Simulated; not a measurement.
How the Voigt–Reuss–Hill shear modulus of fluorite BaF2 moves with the method

No measured value is used here.

```
level (code)     value (GPa)  cell (Å³/atom)
---------------  -----------  --------------
LDA            27.6           18.40
PBE            24.0           20.31
PBEsol         25.9           19.27
r²SCAN         25.6           19.80
HSE06          25.8           19.93
```

Each level is taken at its own relaxed cell. Cutoffs differ between the levels. The program's density-functional and Hartree–Fock values are scalar-relativistic unless marked +SOC, with PAW data made under PBE.

The program is a first-principles code.
